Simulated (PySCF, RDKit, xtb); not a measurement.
# Which structure has the formula AlBNH?, part 2 of 2

Given the formula AlBNH and nothing else, which arrangement of the atoms is the most stable in the gas at 298.15 K, and what are its properties?

xtb, the unnamed code and PySCF; isolated molecules. The steps go on from the part before.

### 12 Density, orbitals and dipole (PBE0/def2-TZVPD)

The input, geometry.xyz:

```xyz
4
AlBHN
Al    -0.356533    -1.609121     2.388239
B     -1.078088    -1.271362    -0.581206
N     -0.781634    -1.411031     0.639515
H     -1.355964    -1.140515    -1.725178
```

The input, calc.py:

```python
import pyscf.grad
from pyscf import gto, dft

molecule = gto.M(
    atom='geometry.xyz',
    spin=0,
    verbose=3,
    basis='def2-tzvpd',
    max_memory=3720,
    charge=0,
)

myscf = dft.RKS(molecule)
myscf.xc = 'pbe0'
myscf = myscf.density_fit(auxbasis='def2-universal-jkfit')
myscf.conv_tol = 1e-09
myscf.max_cycle = 100
myscf.grids.level = 3
myscf.kernel()
if not myscf.converged:
    myscf = myscf.newton().run(myscf.mo_coeff, myscf.mo_occ)

e_tot = myscf.e_tot
print('E = %.10f Eh' % e_tot)
grad = myscf.Gradients().kernel()
myscf.analyze()
```

On the command line:

```
OMP_NUM_THREADS=2 python calc.py
```

Log:

```text
converged SCF energy = -322.474577433464
E = -322.4745774335 Eh
--------------- DFRKS gradients ---------------
         x                y                z
0 Al     0.0010011078    -0.0004645311     0.0041214469
1 B    -0.0009711134     0.0004626961    -0.0040134821
2 N     0.0012712764    -0.0006074470     0.0052167386
3 H    -0.0012973512     0.0006103648    -0.0053337429
----------------------------------------------
**** MO energy ****
MO #1   energy= -56.1496787873449  occ= 2
MO #2   energy= -14.3448064127697  occ= 2
MO #3   energy= -6.79396708412143  occ= 2
MO #4   energy= -4.175995469245    occ= 2
MO #5   energy= -2.70662623356209  occ= 2
MO #6   energy= -2.70662620116584  occ= 2
MO #7   energy= -2.70090031513124  occ= 2
MO #8   energy= -0.815576837163619 occ= 2
MO #9   energy= -0.490238744365421 occ= 2
MO #10  energy= -0.444174752812181 occ= 2
MO #11  energy= -0.314755342213401 occ= 2
MO #12  energy= -0.314755159318878 occ= 2
MO #13  energy= -0.234049402581356 occ= 2
MO #14  energy= -0.0479363212884924 occ= 0
MO #15  energy= -0.0479362816512043 occ= 0
MO #16  energy= 0.0116063145326082 occ= 0
MO #17  energy= 0.0200100395928247 occ= 0
MO #18  energy= 0.0200101330077923 occ= 0
MO #19  energy= 0.0359526569818201 occ= 0
MO #20  energy= 0.0368752330300484 occ= 0
MO #21  energy= 0.0751055707265071 occ= 0
MO #22  energy= 0.0751056057990675 occ= 0
MO #23  energy= 0.0813022631524238 occ= 0
MO #24  energy= 0.0887641342557379 occ= 0
MO #25  energy= 0.0887641821407087 occ= 0
MO #26  energy= 0.128323713708227  occ= 0
MO #27  energy= 0.152461478192606  occ= 0
MO #28  energy= 0.152461573277883  occ= 0
MO #29  energy= 0.164056097571451  occ= 0
MO #30  energy= 0.164056241741063  occ= 0
MO #31  energy= 0.179097899902192  occ= 0
MO #32  energy= 0.187037623589307  occ= 0
MO #33  energy= 0.187037738509257  occ= 0
MO #34  energy= 0.195373265375993  occ= 0
MO #35  energy= 0.216067880460302  occ= 0
MO #36  energy= 0.247839366467136  occ= 0
MO #37  energy= 0.247839564035542  occ= 0
MO #38  energy= 0.254452730422108  occ= 0
MO #39  energy= 0.254452819118941  occ= 0
MO #40  energy= 0.281893630037663  occ= 0
MO #41  energy= 0.287418140146482  occ= 0
MO #42  energy= 0.287418257520846  occ= 0
MO #43  energy= 0.343270348655781  occ= 0
MO #44  energy= 0.366303630480243  occ= 0
MO #45  energy= 0.377090194404981  occ= 0
MO #46  energy= 0.377090276279721  occ= 0
MO #47  energy= 0.407164963299856  occ= 0
MO #48  energy= 0.407164980405732  occ= 0
MO #49  energy= 0.461020501402809  occ= 0
MO #50  energy= 0.491804052173347  occ= 0
MO #51  energy= 0.544408307082904  occ= 0
MO #52  energy= 0.583706596382507  occ= 0
MO #53  energy= 0.583706638141038  occ= 0
MO #54  energy= 0.612391202769224  occ= 0
MO #55  energy= 0.612391573403795  occ= 0
MO #56  energy= 0.637585646424379  occ= 0
MO #57  energy= 0.637587097854152  occ= 0
MO #58  energy= 0.668074784274703  occ= 0
MO #59  energy= 0.750351725740497  occ= 0
MO #60  energy= 0.750351957050946  occ= 0
MO #61  energy= 0.757929551373754  occ= 0
MO #62  energy= 0.757929621558166  occ= 0
MO #63  energy= 0.784963672128807  occ= 0
MO #64  energy= 0.824199942655839  occ= 0
MO #65  energy= 0.824200189015506  occ= 0
MO #66  energy= 0.831458094357364  occ= 0
MO #67  energy= 0.882061366791479  occ= 0
MO #68  energy= 0.882061585930694  occ= 0
MO #69  energy= 0.913011414656869  occ= 0
MO #70  energy= 0.913011500142398  occ= 0
MO #71  energy= 0.951034591048789  occ= 0
MO #72  energy= 0.964786813231328  occ= 0
MO #73  energy= 0.964789558945721  occ= 0
MO #74  energy= 1.08641056124234   occ= 0
MO #75  energy= 1.17402862536246   occ= 0
MO #76  energy= 1.27573779583397   occ= 0
MO #77  energy= 1.27577838090364   occ= 0
MO #78  energy= 1.27909954258711   occ= 0
MO #79  energy= 1.32133999186656   occ= 0
MO #80  energy= 1.32738066679633   occ= 0
MO #81  energy= 1.32738081282073   occ= 0
MO #82  energy= 1.5763961012498    occ= 0
MO #83  energy= 1.6167609840223    occ= 0
MO #84  energy= 1.61676392248789   occ= 0
MO #85  energy= 1.72714943391987   occ= 0
MO #86  energy= 1.72714949317305   occ= 0
MO #87  energy= 1.88631477494675   occ= 0
MO #88  energy= 1.88631498459354   occ= 0
MO #89  energy= 1.9469539138349    occ= 0
MO #90  energy= 1.94695398686682   occ= 0
MO #91  energy= 1.94746118105012   occ= 0
MO #92  energy= 1.97348573935386   occ= 0
MO #93  energy= 1.97348587406541   occ= 0
MO #94  energy= 2.13831910872812   occ= 0
MO #95  energy= 2.16048203793475   occ= 0
MO #96  energy= 2.16048574664829   occ= 0
MO #97  energy= 2.25279628620423   occ= 0
MO #98  energy= 2.25279678841378   occ= 0
MO #99  energy= 2.36244239676645   occ= 0
MO #100 energy= 2.50954947660738   occ= 0
MO #101 energy= 2.50954969708917   occ= 0
MO #102 energy= 2.76019253515073   occ= 0
MO #103 energy= 2.9598504114758    occ= 0
MO #104 energy= 2.95985178480914   occ= 0
MO #105 energy= 2.9714592106631    occ= 0
MO #106 energy= 3.15257555066636   occ= 0
MO #107 energy= 3.61858000922675   occ= 0
MO #108 energy= 3.9666058983057    occ= 0
MO #109 energy= 3.96660984002906   occ= 0
MO #110 energy= 4.02214873067568   occ= 0
MO #111 energy= 4.2789456090459    occ= 0
MO #112 energy= 4.27894652459656   occ= 0
MO #113 energy= 4.75002409352272   occ= 0
MO #114 energy= 4.75003497722561   occ= 0
MO #115 energy= 4.9080382154205    occ= 0
MO #116 energy= 4.90804048313231   occ= 0
MO #117 energy= 5.0917789449936    occ= 0
MO #118 energy= 5.09178336600884   occ= 0
MO #119 energy= 5.3811864529584    occ= 0
MO #120 energy= 5.78494840048363   occ= 0
MO #121 energy= 7.7184513094928    occ= 0
MO #122 energy= 9.40793408740298   occ= 0
MO #123 energy= 9.4079353945073    occ= 0
MO #124 energy= 9.67580805213887   occ= 0
MO #125 energy= 14.8075977801432   occ= 0
MO #126 energy= 32.6893618343909   occ= 0
 ** Mulliken atomic charges  **
charge of    0Al =      0.34763
charge of    1B =      0.06959
charge of    2N =     -0.47617
charge of    3H =      0.05895
Dipole moment(X, Y, Z, Debye): -0.32718,  0.15432, -1.34738
```

It took 4.8 s on 2 threads of Intel Xeon 6975P-C (Granite Rapids), shared host; peak memory 0.96 GiB.

### 13 Electronic excitations (TD-CAM-B3LYP/def2-SVPD)

An in-house driver calls PySCF's response routines at TD-CAM-B3LYP/def2-SVPD; it has no typed input.

Log:

```text
coarse grid: 4392 points
cycle   1  E = -322.3370342953  dE =  1.082e-01  |g| = 6.415e-01  |ddm| = 3.361e+00
cycle   2  E = -322.1620650208  dE =  1.750e-01  |g| = 1.069e+00  |ddm| = 2.029e+00
cycle   3  E = -322.4398210884  dE = -2.778e-01  |g| = 4.075e-02  |ddm| = 9.961e-01
cycle   4  E = -322.4403316794  dE = -5.106e-04  |g| = 2.390e-02  |ddm| = 1.852e-01
cycle   5  E = -322.4405049611  dE = -1.733e-04  |g| = 1.885e-03  |ddm| = 6.660e-02
cycle   6  E = -322.4405066018  dE = -1.641e-06  |g| = 2.480e-04  |ddm| = 1.315e-02
final grid: 39464 points
cycle   7  E = -322.4872417169  dE = -8.103e-06  |g| = 1.165e-03  |ddm| = 2.938e-02
cycle   8  E = -322.4872416217  dE =  9.526e-08  |g| = 1.364e-03  |ddm| = 3.933e-03
cycle   9  E = -322.4872420325  dE = -4.108e-07  |g| = 3.039e-04  |ddm| = 1.377e-03
cycle  10  E = -322.4872420519  dE = -1.946e-08  |g| = 4.985e-05  |ddm| = 5.306e-04
cycle  11  E = -322.4872420527  dE = -8.274e-10  |g| = 1.364e-05  |ddm| = 1.249e-04
converged SCF energy = -322.4872420527

Static polarisability (au): isotropic 60.859, principal 53.728 53.728 75.121

Singlet excitations
state   eV       nm        f      main configurations
  1   4.5523    272.4   0.19200   H->L+1 0.65, H->L 0.34
  2   4.5523    272.4   0.19200   H->L 0.65, H->L+1 0.34
  3   5.8773    211.0   0.00000   H-1->L+1 0.41, H-2->L 0.41
  4   5.9443    208.6   0.00000   H-1->L 0.27, H-2->L+1 0.27, H-1->L+1 0.19
  5   5.9443    208.6   0.00000   H-2->L 0.27, H-1->L+1 0.27, H-2->L+1 0.19
  6   6.2560    198.2   0.03739   H->L+2 0.90
  7   6.5899    188.1   0.56270   H->L+3 0.79, H->L+6 0.17
  8   6.7616    183.4   0.11292   H->L+4 0.98

Triplet excitations (Tamm-Dancoff, eV): 2.7308 2.7308 5.3213
```

Wall time 2.1 s (2 threads of Intel Xeon 6975P-C (Granite Rapids), shared host); peak memory 0.25 GiB.

The roots found:

| excited state | energy (eV) | strength |
| --- | --- | --- |
| 1 | 4.552 | 0.1920 |
| 2 | 4.552 | 0.1920 |
| 3 | 5.877 | 0.0000 |
| 4 | 5.944 | 0.0000 |
| 5 | 5.944 | 0.0000 |
| 6 | 6.256 | 0.0374 |
| 7 | 6.590 | 0.5627 |
| 8 | 6.762 | 0.1129 |

### 14 NMR shieldings (GIAO PBE0/pcSseg-1)

An in-house driver calls PySCF's response routines at GIAO PBE0/pcSseg-1; it has no typed input.

Log:

```text
coarse grid: 4392 points
cycle   1  E = -322.3187959531  dE =  1.233e-01  |g| = 6.095e-01  |ddm| = 1.754e+00
cycle   2  E = -322.0058721722  dE =  3.129e-01  |g| = 1.246e+00  |ddm| = 1.138e+00
cycle   3  E = -322.4054041897  dE = -3.995e-01  |g| = 9.071e-02  |ddm| = 8.378e-01
cycle   4  E = -322.4075104460  dE = -2.106e-03  |g| = 3.988e-02  |ddm| = 1.190e-01
cycle   5  E = -322.4080018654  dE = -4.914e-04  |g| = 2.242e-03  |ddm| = 3.914e-02
cycle   6  E = -322.4080032319  dE = -1.366e-06  |g| = 3.941e-04  |ddm| = 2.894e-03
final grid: 39464 points
cycle   7  E = -322.4228395039  dE = -1.058e-05  |g| = 2.861e-03  |ddm| = 1.205e-02
cycle   8  E = -322.4228377456  dE =  1.758e-06  |g| = 4.115e-03  |ddm| = 4.767e-03
cycle   9  E = -322.4228415636  dE = -3.818e-06  |g| = 9.535e-04  |ddm| = 2.710e-03
cycle  10  E = -322.4228417909  dE = -2.273e-07  |g| = 1.205e-04  |ddm| = 7.026e-04
cycle  11  E = -322.4228417947  dE = -3.822e-09  |g| = 3.276e-05  |ddm| = 1.634e-04
cycle  12  E = -322.4228417949  dE = -2.289e-10  |g| = 3.555e-06  |ddm| = 3.252e-05
converged SCF energy = -322.4228417949

GIAO shielding tensors (ppm)
atom      isotropic    diamagn.    paramagn.     s11        s22        s33       span
  0 Al     465.712     791.182    -325.471    301.899    301.900    793.336    491.436
  1 B       99.026     206.940    -107.915     39.732     39.733    217.611    177.879
  2 N       35.405     325.962    -290.558   -121.813   -121.812    349.839    471.652
  3 H       29.502      28.987       0.515     26.138     26.138     36.231     10.093
```

It took 1.9 s on 2 threads of Intel Xeon 6975P-C (Granite Rapids), shared host; peak memory 0.23 GiB.

Isotropic shieldings, averaged over atoms that the bond graph makes equivalent (absolute, not shifts):

| atoms | shielding (ppm) |
| --- | --- |
| Al1 | 465.7 |
| B2 | 99.0 |
| N3 | 35.4 |
| H4 | 29.50 |

### 15 The cation at the same geometry (PBE0/def2-TZVPD)

The input, input.xyz:

```xyz
4
AlBHN
Al    -0.356533    -1.609121     2.388239
B     -1.078088    -1.271362    -0.581206
N     -0.781634    -1.411031     0.639515
H     -1.355964    -1.140515    -1.725178
```

The input, run.py:

```python
from pyscf import gto, dft

mol = gto.M(
    atom='input.xyz',
    basis='def2-tzvpd',
    max_memory=3720,
    charge=1,
    verbose=3,
    spin=1,
)

ks = dft.UKS(mol)
ks.xc = 'pbe0'
ks = ks.density_fit(auxbasis='def2-universal-jkfit')
ks.grids.level = 3
ks.max_cycle = 100
ks.conv_tol = 1e-09
ks.kernel()
if not ks.converged:
    ks = ks.newton().run(ks.mo_coeff, ks.mo_occ)
for _ in range(3):
    mo, _, stable, _ = ks.stability(return_status=True)
    if stable:
        break
    ks.kernel(ks.make_rdm1(mo, ks.mo_occ))

e_tot = ks.e_tot
print('Final energy', e_tot)
```

On the command line:

```
OMP_NUM_THREADS=2 python run.py
```

Log:

```text
WARN: HOMO -0.234982223540328 >= LUMO -0.234982223540328

WARN: HOMO -0.398303884179313 >= LUMO -0.398303703724187

converged SCF energy = -322.162419622176  <S^2> = 0.75271113  2S+1 = 2.0027093
<class 'pyscf.df.df_jk.DFUKS'> wavefunction is stable in the internal stability analysis
Final energy -322.1624196221758
```

Run time: 28 s. Hardware: 2 threads of Intel Xeon 6975P-C (Granite Rapids), shared host; peak memory 0.49 GiB.

### 16 The anion at the same geometry (PBE0/def2-TZVPD)

The input, job.py:

```python
from pyscf import gto, dft

mol = gto.M(
    atom='''
Al  -0.356533  -1.609121   2.388239
B   -1.078088  -1.271362  -0.581206
N   -0.781634  -1.411031   0.639515
H   -1.355964  -1.140515  -1.725178
''',
    max_memory=3720,
    spin=1,
    basis='def2-tzvpd',
    charge=-1,
    verbose=3,
)

mf = dft.UKS(mol)
mf.xc = 'pbe0'
mf = mf.density_fit(auxbasis='def2-universal-jkfit')
mf.max_cycle = 100
mf.conv_tol = 1e-09
mf.grids.level = 3
mf.kernel()
if not mf.converged:
    mf = mf.newton().run(mf.mo_coeff, mf.mo_occ)
for _ in range(3):
    mo, _, stable, _ = mf.stability(return_status=True)
    if stable:
        break
    mf.kernel(mf.make_rdm1(mo, mf.mo_occ))

e_final = mf.e_tot
print('E(%s) = %.9f' % ('PBE0', e_final))
```

On the command line:

```
OMP_NUM_THREADS=2 python job.py
```

Log:

```text
WARN: HOMO -0.0740748572464109 >= LUMO -0.0740748572464109

converged SCF energy = -322.46572917451  <S^2> = 0.7643375  2S+1 = 2.0142865
<class 'pyscf.df.df_jk.DFUKS'> wavefunction is stable in the internal stability analysis
E(PBE0) = -322.465729175
```

Run time: 24 s. Hardware: 2 threads of Intel Xeon 6975P-C (Granite Rapids), shared host; peak memory 0.49 GiB.

### 17 The triplet at the same geometry (PBE0/def2-TZVPD)

The input, calc.py:

```python
from pyscf import gto, dft

mol = gto.Mole()
mol.atom = [
    ('Al', (-0.356533, -1.609121, 2.388239)),
    ('B', (-1.078088, -1.271362, -0.581206)),
    ('N', (-0.781634, -1.411031, 0.639515)),
    ('H', (-1.355964, -1.140515, -1.725178)),
]
mol.basis = 'def2-tzvpd'
mol.verbose = 3
mol.spin = 2
mol.charge = 0
mol.max_memory = 3720
mol.build()

mf = dft.UKS(mol)
mf.xc = 'pbe0'
mf = mf.density_fit(auxbasis='def2-universal-jkfit')
mf.conv_tol = 1e-09
mf.max_cycle = 100
mf.grids.level = 3
mf.kernel()
if not mf.converged:
    mf = mf.newton().run(mf.mo_coeff, mf.mo_occ)
for _ in range(3):
    mo, _, stable, _ = mf.stability(return_status=True)
    if stable:
        break
    mf.kernel(mf.make_rdm1(mo, mf.mo_occ))

energy = mf.e_tot
print('E(%s) = %.9f' % ('PBE0', energy))
```

On the command line:

```
OMP_NUM_THREADS=2 python calc.py
```

Log:

```text
WARN: HOMO -0.0740748572464109 >= LUMO -0.234982223540328

WARN: HOMO -0.119827763680476 >= LUMO -0.142044476383711

WARN: HOMO -0.13143494172057 >= LUMO -0.167688279661654

WARN: HOMO -0.146985939215462 >= LUMO -0.164795289881816

WARN: HOMO -0.142597799838406 >= LUMO -0.149682238111687

WARN: HOMO -0.1425044003797 >= LUMO -0.145622939877612

WARN: HOMO -0.142441058108801 >= LUMO -0.144086366301174

WARN: HOMO -0.142516658858646 >= LUMO -0.144121826326639

WARN: HOMO -0.142460387127791 >= LUMO -0.144029991177156

WARN: HOMO -0.142443975709739 >= LUMO -0.144036547440933

WARN: HOMO -0.142436139701935 >= LUMO -0.144022779350436

WARN: HOMO -0.142436422974733 >= LUMO -0.144020890460475

WARN: HOMO -0.142436365931935 >= LUMO -0.144021402212054

converged SCF energy = -322.378096603063  <S^2> = 2.0027941  2S+1 = 3.0018622
<class 'pyscf.df.df_jk.DFUKS'> wavefunction is stable in the internal stability analysis
E(PBE0) = -322.378096603
```

Run time: 26 s. Hardware: 2 threads of Intel Xeon 6975P-C (Granite Rapids), shared host; peak memory 0.49 GiB.

### 18 Stability of the closed-shell solution (PBE0/def2-SVP)

The input, run.py:

```python
from pyscf import gto, dft

molecule = gto.Mole()
molecule.atom = [
    ('Al', (-0.356533, -1.609121, 2.388239)),
    ('B', (-1.078088, -1.271362, -0.581206)),
    ('N', (-0.781634, -1.411031, 0.639515)),
    ('H', (-1.355964, -1.140515, -1.725178)),
]
molecule.verbose = 3
molecule.max_memory = 3720
molecule.charge = 0
molecule.basis = 'def2-svp'
molecule.build()

myscf = dft.RKS(molecule)
myscf.xc = 'pbe0'
myscf = myscf.density_fit(auxbasis='def2-universal-jkfit')
myscf.grids.level = 3
myscf.max_cycle = 100
myscf.kernel()
if not myscf.converged:
    myscf = myscf.newton().run(myscf.mo_coeff, myscf.mo_occ)

etot = myscf.e_tot
print('E = %.10f Eh' % etot)
mo_i, mo_e, stable_i, stable_e = myscf.stability(internal=True, external=True, return_status=True)
print('stable: internal', stable_i, 'external', stable_e)
```

On the command line:

```
OMP_NUM_THREADS=2 python run.py
```

Log:

```text
converged SCF energy = -322.299833601928
E = -322.2998336019 Eh
<class 'pyscf.df.df_jk.DFRKS'> wavefunction is stable in the internal stability analysis
<class 'pyscf.df.df_jk.DFRKS'> wavefunction is stable in the real -> complex stability analysis
<class 'pyscf.df.df_jk.DFRKS'> wavefunction is stable in the RHF/RKS -> UHF/UKS stability analysis
stable: internal True external True
```

Wall time 8.1 s (2 threads of Intel Xeon 6975P-C (Granite Rapids), shared host); peak memory 0.31 GiB.

### 19 Outcome

The summary covers parts 1 to 2.

```
                                           quantity                                                                                                                 value
                             lowest structure found                                                                                                    B=[N][Al], singlet
                                      next finalist                                                                         N=[B][Al], singlet, 35.0 kcal/mol higher in G
          share at equilibrium, among the finalists                                                                                                               100.0 %
                                             funnel  25 starts, 8 minima at GFN2-xTB from these starts (11 with those found later), 7 screening runs, 3 relaxed, 3 ranked
         lowest excitation (TD-CAM-B3LYP/def2-SVPD)                                                                                                   4.55 eV (f = 0.192)
lowest triplet excitation, same level, Tamm-Dancoff                                                                                                               2.73 eV
```

`B=[N][Al]` comes out lowest. Among the finalists first place is clear (35.0 kcal/mol); structures outside the list aren't covered. PBE0-D4/def2-SVP, HF/def2-TZVPP and MP2/def2-TZVPP already put its bonding pattern lowest among the structures in one piece. A large T1 diagnostic among the finalists warns that one reference determinant may not suffice. It concerns: the finalist [B]1=[N][AlH]1 (singlet). Lowest found is not proven lowest: the search is finite, and each finalist counts with one conformer.
